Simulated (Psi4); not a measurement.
# One shape, several levels: CH3S (SMILES C[S])

Aim: a comparison of 4 runs (UHF/STO-3G, UHF/6-31G**, UB3LYP/6-31G*, UMS0/cc-pVDZ-DK) of CH3S. 

Program for the calculation: Psi4 1.11.

## Step 1: The structure to begin with

CH3S: 5 atoms, total charge 0, spin state doublet. As SMILES, `C[S]`. Geometry: relaxed at GFN2-xTB.

Bond lengths: C1–S2 1.793 Å, C1–H3 1.087 Å, C1–H4 1.087 Å, C1–H5 1.087 Å. Angles: S2–C1–H3 108.9°, S2–C1–H4 108.9°, S2–C1–H5 108.9°, H3–C1–H4 110.1°, H3–C1–H5 110.0°, H4–C1–H5 110.1°.

## Step 2: Energy and forces at UHF/STO-3G (run 1)

File calc.py:

```python
import psi4

psi4.set_memory('1600 MB')
psi4.set_num_threads(1)
psi4.core.set_output_file('output.dat', False)

m = psi4.geometry("""
0 2
C
S 1 1.793012
H 1 1.087039 2 108.8784
H 1 1.087358 3 110.07063 2 119.27586
H 1 1.087026 3 110.02235 4 121.4694
symmetry c1
no_reorient
no_com
""")

psi4.set_options({
    'basis': 'STO-3G',
    'reference': 'uhf',
    'puream': True,
    'e_convergence': 1e-09,
    'd_convergence': 1e-08,
    'scf_type': 'pk',
    'maxiter': 200,
})

result, w = psi4.gradient('scf', return_wfn=True)
psi4.oeprop(w, 'MULLIKEN_CHARGES', 'DIPOLE', 'LOWDIN_CHARGES')
print('gradient / Eh bohr^-1')
print(result.np.round(6))
print(f'energy = {w.energy():.10f} Eh')
for k, v in sorted(psi4.core.scalar_variables().items()):
    print(f'{k:45s} {v:18.10f}')
```

The run is started by

```
$ python calc.py
```

output.dat:

```text
gradient() will perform analytic gradient computation.

   => Loading Basis Set <=

    Name: STO-3G
    Role: ORBITAL
    Keyword: BASIS

         ---------------------------------------------------------
                                   SCF
                              UHF Reference
                        1 Threads,   1525 MiB Core
         ---------------------------------------------------------

  ==> Geometry <==

    Molecular point group: c1
    Full point group: C1

[... 93 lines left out ...]
   @UHF iter   4:  -432.29870710934927   -2.99934e-04   2.19825e-04 DIIS/ADIIS
[... 14 lines left out ...]
   @UHF iter  19:  -432.29875364095017   -8.32756e-11   1.44283e-08 DIIS
[... 14 lines left out ...]
   @UHF iter  34:  -432.29875364974561   -8.60956e-09   6.62616e-06 DIIS
[... 17 lines left out ...]
   @S^2 Expected:                7.500000000E-01
[... 142 lines left out ...]
 Dipole Z            :          4.0685804           -4.3406745           -0.2720941
[... 11 lines left out ...]
   Total alpha = 13.00000, Total beta = 12.00000, Total charge =  0.00000

  Lowdin Charges: (a.u.)
   Center  Symbol    Alpha    Beta     Spin     Total
       1     C     3.05388  3.13322 -0.07933 -0.18710
       2     S     8.47436  7.43751  1.03685  0.08813
       3     H     0.49330  0.46950  0.02380  0.03720
       4     H     0.48798  0.48307  0.00491  0.02895
       5     H     0.49048  0.47670  0.01377  0.03282

  Total alpha = 13.00000, Total beta = 12.00000, Total charge =  0.00000
```

On the terminal:

```text
gradient / Eh bohr^-1
[[ 0.002792  0.00508  -0.015049]
 [-0.001459 -0.002755 -0.006348]
 [-0.000399  0.002894  0.004461]
 [-0.003526 -0.002651  0.009674]
 [ 0.002592 -0.002568  0.007262]]
energy = -432.2987536633 Eh
CURRENT ENERGY                                   -432.2987536633
CURRENT REFERENCE ENERGY                         -432.2987536633
DD SOLVATION ENERGY                                 0.0000000000
HF KINETIC ENERGY                                 427.7189918915
HF POTENTIAL ENERGY                              -860.0177455548
HF TOTAL ENERGY                                  -432.2987536633
HF VIRIAL RATIO                                     2.0107074080
NUCLEAR REPULSION ENERGY                           48.6637051418
ONE-ELECTRON ENERGY                              -696.7257136837
PCM POLARIZATION ENERGY                             0.0000000000
PE ENERGY                                           0.0000000000
SCF ITERATION ENERGY                             -432.2987536633
SCF ITERATIONS                                     46.0000000000
SCF TOTAL ENERGY                                 -432.2987536633
TWO-ELECTRON ENERGY                               215.7632548786
```

Wall time 4.2 s (1 thread of AMD EPYC 7R43 (Zen 3), shared host); peak memory 0.17 GiB.

## Step 3: Energy and gradient at UHF/6-31G(d,p) (spherical functions) (run 2)

File calc.inp:

```
memory 1.6 GB

molecule {
  0 2
  C
  S 1 R2
  H 1 R3 2 A3
  H 1 R4 3 A4 2 D4
  H 1 R5 3 A5 4 D5

  R2 = 1.793012
  R3 = 1.087039
  A3 = 108.8784
  R4 = 1.087358
  A4 = 110.07063
  D4 = 119.27586
  R5 = 1.087026
  A5 = 110.02235
  D5 = 121.4694
  symmetry c1
  no_reorient
  no_com
}

set {
  reference     uhf
  puream        true
  e_convergence 1e-09
  d_convergence 1e-08
  scf_type      pk
  maxiter       200
}

e_tot, wfn = gradient('scf/6-31G**', return_wfn=True)
oeprop(wfn, 'WIBERG_LOWDIN_INDICES', 'MAYER_INDICES', 'DIPOLE')
```

The run is started by

```
$ psi4 calc.inp calc.out -n 1
```

calc.out:

```text
Psi4 1.11 release

gradient() will perform analytic gradient computation.

   => Loading Basis Set <=

    Name: 6-31G**
    Role: ORBITAL
    Keyword: BASIS

         ---------------------------------------------------------
                                   SCF
                              UHF Reference
                        1 Threads,   1525 MiB Core
         ---------------------------------------------------------

  ==> Geometry <==

    Molecular point group: c1
    Full point group: C1

[... 89 lines left out ...]
   @UHF iter SAD:  -436.49568579143147   -4.36496e+02   0.00000e+00
[... 7 lines left out ...]
   @UHF iter   8:  -437.10435302927647   -1.25544e-07   2.60052e-06 DIIS
[... 10 lines left out ...]
   @Spin Contamination Metric:   8.297635909E-03
[... 52 lines left out ...]
    One-Electron Energy =                -699.1152238116007993
[... 97 lines left out ...]
 Dipole Z            :          3.6481584           -4.3406745           -0.6925161
[... 78 lines left out ...]
    1     0.00000000000000     0.60385941519132     0.47349624036341     0.48490623016870     0.47751455403304
    2     0.60385941519132     0.00000000000000     0.02429591729746     0.02033046501139     0.02287021379705
    3     0.47349624036341     0.02429591729746     0.00000000000000     0.00890078079900     0.00979943044007
    4     0.48490623016870     0.02033046501139     0.00890078079900     0.00000000000000     0.00869507095447
    5     0.47751455403304     0.02287021379705     0.00979943044007     0.00869507095447     0.00000000000000

  Atomic Valences:

 #  #
 Irrep: 1
      1:    4.102093921399035
      2:    1.333453594389644
      3:    1.040034062949877
      4:    1.045011016454219
      5:    1.041970618102460

    Psi4 run time: 0:00:01.86
```

Run time: 3.6 s. Hardware: 1 thread of AMD EPYC 7R43 (Zen 3), shared host; peak memory 0.19 GiB.

## Step 4: Energy and forces at UB3LYP/6-31G(d) (spherical functions) (run 3)

File job.inp:

```
memory 1.6 GB

molecule mol {
  0 2
  C
  S 1 1.793012
  H 1 1.087039 2 108.8784
  H 1 1.087358 3 110.07063 2 119.27586
  H 1 1.087026 3 110.02235 4 121.4694
  symmetry c1
  no_reorient
  no_com
}

set {
  basis                6-31G*
  reference            uks
  puream               true
  e_convergence        1e-09
  d_convergence        1e-08
  scf_type             pk
  dft_radial_points    99
  dft_spherical_points 590
  maxiter              200
}

result, w = gradient("b3lyp", return_wfn=True)
oeprop(w, "MAYER_INDICES", "QUADRUPOLE", "DIPOLE")
```

The run is started by

```
$ psi4 -i job.inp -o job.out -n 1
```

job.out:

```text
Psi4 1.11 release

gradient() will perform analytic gradient computation.

   => Loading Basis Set <=

    Name: 6-31G*
    Role: ORBITAL
    Keyword: BASIS

         ---------------------------------------------------------
                                   SCF
                              UKS Reference
                        1 Threads,   1525 MiB Core
         ---------------------------------------------------------

  ==> Geometry <==

    Molecular point group: c1
    Full point group: C1

[... 146 lines left out ...]
   @UKS iter   3:  -438.05320517309417   -1.69603e-01   1.35736e-03 ADIIS/DIIS
[... 13 lines left out ...]
   @UKS iter  17:  -438.05505805261953   -2.51840e-08   1.66380e-07 DIIS
[... 13 lines left out ...]
   @UKS iter  31:  -438.05505818149516   -2.54812e-08   2.62885e-06 DIIS
[... 63 lines left out ...]
  @UKS Final Energy:  -438.05505819337770
[... 157 lines left out ...]
 Dipole Z            :          3.6273039           -4.3406745           -0.7133707
[... 40 lines left out ...]
    1     0.00000000000000     0.54038100387405     0.44454014170344     0.46423993026221     0.45863897801658
    2     0.54038100387405     0.00000000000000     0.01949026873112    -0.00017270559838     0.00523354809828
    3     0.44454014170344     0.01949026873112     0.00000000000000    -0.00444482119604    -0.00366472882715
    4     0.46423993026221    -0.00017270559838    -0.00444482119604     0.00000000000000    -0.00551757681840
    5     0.45863897801658     0.00523354809828    -0.00366472882715    -0.00551757681840     0.00000000000000

  Atomic Valences:

 #  #
 Irrep: 1
      1:    3.821669598486517
      2:    1.051491665228653
      3:    0.916014296053059
      4:    0.908660026389856
      5:    0.910770906400092

    Psi4 run time: 0:00:33.05
```

Wall time 35 s (1 thread of AMD EPYC 7R43 (Zen 3), shared host); peak memory 0.51 GiB.

## Step 5: The charge distribution at UMS0/cc-pVDZ-DK (sfX2C, density fitting) (run 4)

File ch3s.sdf:

```

     RDKit          3D

  5  4  0  0  0  0  0  0  0  0999 V2000
   -0.1271    0.0293    0.0689 C   0  0  0  0  0  0  0  0  0  0  0  0
    1.4175   -0.3265   -0.7693 S   0  0  0  0  0  1  0  0  0  0  0  0
   -0.2506   -0.6712    0.8909 H   0  0  0  0  0  0  0  0  0  0  0  0
   -0.9449   -0.0788   -0.6396 H   0  0  0  0  0  0  0  0  0  0  0  0
   -0.0949    1.0472    0.4490 H   0  0  0  0  0  0  0  0  0  0  0  0
  2  1  1  0
  3  1  1  0
  4  1  1  0
  5  1  1  0
M  RAD  1   2   2
M  END
$$$$
```

File run.py:

```python
import psi4
from rdkit import Chem

psi4.set_memory('1600 MB')
psi4.set_num_threads(1)
psi4.core.set_output_file('ch3s.out', False)

rd = Chem.SDMolSupplier('ch3s.sdf', removeHs=False, sanitize=False)[0]
xyz = rd.GetConformer().GetPositions()
atoms = '\n'.join(f'{a.GetSymbol()} {x:.4f} {y:.4f} {z:.4f}' for a, (x, y, z) in zip(rd.GetAtoms(), xyz))
geom = psi4.geometry('0 2\n' + atoms + '')

options = {'basis': 'cc-pVDZ-DK', 'reference': 'uks', 'scf_type': 'df', 'damping_percentage': 10, 'basis_guess': True, 'maxiter': 50, 'relativistic': 'x2c'}
psi4.set_options(options)

E, wfn = psi4.energy('ms0', return_wfn=True)
psi4.oeprop(wfn, 'MULLIKEN_CHARGES', 'MAYER_INDICES', 'MULTIPOLE(3)', title='MS0')
print('E =', round(E, 9))
```

The run is started by

```
$ python run.py
```

ch3s.out:

```text
Relativistic analytic gradients are not implemented yet, re-routing to finite differences.

  //>>>>>>>>>>>>>>>>>>>>>>>>>>>>>>>>>>>//
  //       Guess SCF, 3-21G Basis      //
  //<<<<<<<<<<<<<<<<<<<<<<<<<<<<<<<<<<<//

   => Loading Basis Set <=

    Name: 3-21G
    Role: ORBITAL
    Keyword: BASIS

[... 185 lines left out ...]
   @DF-UKS iter   3:  -436.76666500630284    6.83312e-03   1.83132e-03 ADIIS/DIIS/DAMP=10%
[... 22 lines left out ...]
   @S   Observed:                5.000000000E-01
[... 260 lines left out ...]
   @DF-UKS iter   2:  -439.23742390085340    4.17234e-03   2.80308e-03 ADIIS/DIIS/DAMP=10%
[... 22 lines left out ...]
   @S   Observed:                5.000000000E-01
[... 99 lines left out ...]
 Dipole Z            :         -1.7082998            2.0293771            0.3210773
[... 56 lines left out ...]
    1     0.00000000000000     0.55162245158502     0.46557875755188     0.47642560807503     0.48594569689500
    2     0.55162245158502     0.00000000000000     0.02456187987065     0.01277400921919     0.00269409512291
    3     0.46557875755188     0.02456187987065     0.00000000000000     0.00188592504276    -0.00049140285642
    4     0.47642560807503     0.01277400921919     0.00188592504276     0.00000000000000    -0.00277884875867
    5     0.48594569689500     0.00269409512291    -0.00049140285642    -0.00277884875867     0.00000000000000

  Atomic Valences:

 #  #
 Irrep: 1
      1:    3.953411091009933
      2:    1.095822342818429
      3:    0.980742712296684
      4:    0.974876411851557
      5:    0.969701187403275
```

The script printed:

```text
E = -439.247450558
```

Run time: 19 s. Hardware: 1 thread of AMD EPYC 7R43 (Zen 3), shared host; peak memory 0.62 GiB.

Atomic charges (e):

```csv
atom,Mulliken
C1,-0.150
S2,-0.098
H3,+0.087
H4,+0.083
H5,+0.078
```

## Step 6: All runs side by side

```
run                                     level        task  integrals  integral approximation  energy (Eh)  dipole moment (D)  HOMO energy (eV)  LUMO energy (eV)  wall time
  1                                UHF/STO-3G    gradient         pk                    none  -432.298754               0.69             -6.08              6.19      4.2 s
  2         UHF/6-31G** (spherical functions)    gradient         pk                    none  -437.104353               1.76             -9.36              0.80      3.6 s
  3       UB3LYP/6-31G* (spherical functions)    gradient         pk                    none  -438.055058               1.81             -6.19             -4.10       35 s
  4  UMS0/cc-pVDZ-DK (sfX2C, density fitting)  properties         df       program's default  -439.247451               1.71             -5.55             -4.45       19 s
```

## Step 7: Results

```
                                 quantity          value
                      run 4: total energy  -439.24745 Eh
                     run 4: dipole moment         1.71 D
run 4: HOMO energy (highest over α and β)       -5.55 eV
 run 4: LUMO energy (lowest over α and β)       -4.45 eV
                              run 4: ⟨S²⟩          0.756
```

What this shows: The dipole moment runs from 0.69 D (UHF/STO-3G) to 1.81 D (UB3LYP/6-31G*). Totals of different functionals can't be ranked against each other. All runs together took 62 s, the longest 35 s.
